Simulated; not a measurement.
Molecule: C2H4N, net charge 0, doublet state. It need not be the lowest isomer of its formula. SMILES: C1C[N]1
Geometry: optimised at B3LYP-D3(BJ)/def2-TZVP.

Computed values are from the program. Cores are frozen in the correlated levels unless marked. UHF or UKS for open shells. Spin-orbit coupling is left out. Non-relativistic. CBS(X,Y): correlation extrapolated as X^-3; Hartree-Fock from the larger set. The bracket is a focal-point correction in the basis named.

What is the dipole moment at CCSD(T)/aug-cc-pVDZ?

1.94 D.

What is the total energy at RI-MP2/CBS(cc-pVTZ,cc-pVQZ)+[CCSD(T)-MP2]/cc-pVTZ?

-133.0968 Eh.

What is the atomisation energy De at RI-MP2/CBS(cc-pVTZ,cc-pVQZ)+[CCSD(T)-MP2]/cc-pVTZ?

2580.6 kJ/mol.

What is the T1 diagnostic at CCSD/cc-pVTZ?

0.014.
